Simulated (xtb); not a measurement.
xtb input (GFN2-xTB):

```bash
xtb mol.xyz --gfn 2 --ohess tight --chrg -1 --uhf 0
```
mol.xyz:
```
9

H     -0.00266430     0.12492138     1.98408528
N      0.02986864     0.13062433     0.89772069
C     -0.03607610     1.31099174     0.17875518
C     -0.00349573    -0.95898960     0.14579444
C     -0.03077758     0.89431821    -1.16683047
C      0.00652644    -0.53133517    -1.19984614
H     -0.02615597     2.25658509     0.61766729
H      0.02831788    -1.96651976     0.57637188
H      0.01151695    -1.16728559    -2.02711497
```

End of the output:

```
   ------------------------------------------------------------------------
    298.15    0.530831E-02    0.692967E-01    0.319821E-01    0.373146E-01
   ------------------------------------------------------------------------

         :::::::::::::::::::::::::::::::::::::::::::::::::::::
         ::                  THERMODYNAMIC                  ::
         :::::::::::::::::::::::::::::::::::::::::::::::::::::
         :: total free energy         -13.546706893360 Eh   ::
         ::.................................................::
         :: total energy              -13.584021523653 Eh   ::
         :: zero point energy           0.063988415356 Eh   ::
         :: G(RRHO) w/o ZPVE           -0.026673785063 Eh   ::
         :: G(RRHO) contrib.            0.037314630293 Eh   ::
         :::::::::::::::::::::::::::::::::::::::::::::::::::::

optimized geometry written to: xtbopt.xyz

           -------------------------------------------------
          | TOTAL ENERGY              -13.584021523653 Eh   |
          | TOTAL ENTHALPY            -13.514724802323 Eh   |
          | TOTAL FREE ENERGY         -13.546706893360 Eh   |
          | GRADIENT NORM               0.000211346884 Eh/α |
          | HOMO-LUMO GAP               3.045488579066 eV   |
           -------------------------------------------------

------------------------------------------------------------------------
------------------------------------------------------------------------
 total:
 SCF:
 ANC optimizer:
 analytical hessian:
```
